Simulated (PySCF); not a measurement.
One of the candidates below gave these computed data.

All candidates are C5H10.

* Dipole: 0.41 D [PBE0-D3(BJ)/def2-SVP]
* Couplings: largest of the computed one-bond spin–spin couplings (means over like bonds): 13C–1H +168.1, 13C–1H +163.7, 13C–1H +157.1, 13C–1H +131.7 (×2), 13C–1H +131.6 (×3), 13C–1H +130.6 (×2), 13C–13C +76.7, 13C–13C +45.5 Hz [B3LYP/pcJ-1, spin–dipole term left out]
* XPS: C1s 290.0, C1s 290.4, C1s 290.5, C1s 290.6, C1s 290.6 eV [ΔSCF SCAN, pcX-2 on the ionised atom, pcseg-1 elsewhere, spin-free X2C]
* Rotational structure: rotational constants A, B, C: 18.198, 2.121, 2.089 GHz [PBE0-D3(BJ)/def2-SVP]

Gas-phase values; electronic properties from PySCF, density fitting. Levels stand in brackets. Isolated species at its PBE0-D3(BJ)/def2-SVP geometry (one conformer only).

Question: Which candidate is it?
A. `C=CCCC`
B. `C1CCCC1`
C. `C/C=C/CC`
D. `C/C=C\CC`
E. `C[C@@H]1C[C@@H]1C`

Answer: A. It is `C=CCCC`. Numbering: `[CH2:1]=[CH:2][CH2:3][CH2:4][CH3:5]`. Its formula, C5H10, gives 1 degree of unsaturation: 0 rings and 1 π bond in the structure found. The couplings run between: +168.1 Hz, terminal =CH2 carbon [C1] and its hydrogen; +163.7 Hz, terminal =CH2 carbon [C1] and its hydrogen; +157.1 Hz, alkene CH carbon [C2] and its hydrogen; +131.7 Hz, chain CH2 carbon [C4] and its hydrogen (with 1 like pair); +131.6 Hz, methyl carbon [C5] and its hydrogen (with 2 like pairs); +130.6 Hz, allylic carbon [C3] and its hydrogen (with 1 like pair); +76.7 Hz, terminal =CH2 carbon [C1] and alkene CH carbon [C2]; +45.5 Hz, alkene CH carbon [C2] and allylic carbon [C3]. The core levels belong to: C1s 290.0 eV, terminal =CH2 carbon [C1]; C1s 290.4 eV, alkene CH carbon [C2]; C1s 290.5 eV, chain CH2 carbon [C4]; C1s 290.6 eV, methyl carbon [C5]; C1s 290.6 eV, allylic carbon [C3]. The hole state at 290.4 eV has ⟨S²⟩ = 0.83 against 0.75, so that value is less sure. The optimised geometry has point group C1 and is an asymmetric top.

The others, at the same levels:
- `C[C@@H]1C[C@@H]1C` fails: its computed core binding energies are C1s 290.2, C1s 290.4 (×2), C1s 290.5 (×2) eV, rotational constant A is 7.139 GHz (against 18.198 GHz) and smallest rotational constant is 3.341 GHz (against 2.089 GHz).
- `C/C=C\CC` fails: its computed core binding energies are C1s 290.0, C1s 290.1, C1s 290.5, C1s 290.6, C1s 290.7 eV, rotational constant A is 10.872 GHz (against 18.198 GHz) and smallest rotational constant is 2.379 GHz (against 2.089 GHz).
- `C1CCCC1` fails: its computed core binding energies are C1s 290.3 (×5) eV, rotational constant A is 6.532 GHz (against 18.198 GHz) and smallest rotational constant is 3.776 GHz (against 2.089 GHz).
- `C/C=C/CC` fails: its computed core binding energies are C1s 290.0, C1s 290.1, C1s 290.4, C1s 290.6, C1s 290.7 eV and rotational constant A is 17.135 GHz (against 18.198 GHz).

Each candidate is one conformer, not necessarily the lowest. The conformers computed, where there is a choice (atom-mapped SMILES and torsion angles):
- `[CH2:1]=[CH:2][CH2:3][CH2:4][CH3:5]`: C1–C2–C3–C4 119°, C2–C3–C4–C5 179°
- `[CH3:1]/[CH:2]=[CH:3]\[CH2:4][CH3:5]`: C2–C3–C4–C5 -116°
- `[CH3:1]/[CH:2]=[CH:3]/[CH2:4][CH3:5]`: C2–C3–C4–C5 -118°

Timing: 11 timed runs behind this (inputs of 15 atoms) needed 4.6 to 65 s of wall time each (median 22 s), on one thread of AMD EPYC 9R14 or Intel Xeon Platinum 8488C (where recorded). For example: PBE0-D3(BJ)/def2-SVP geometry optimisation (5 runs), 13 to 47 s each; B3LYP/pcJ-1 indirect spin-spin coupling, 65 s. This isn't a like-for-like benchmark. Some hosts were shared with other jobs.
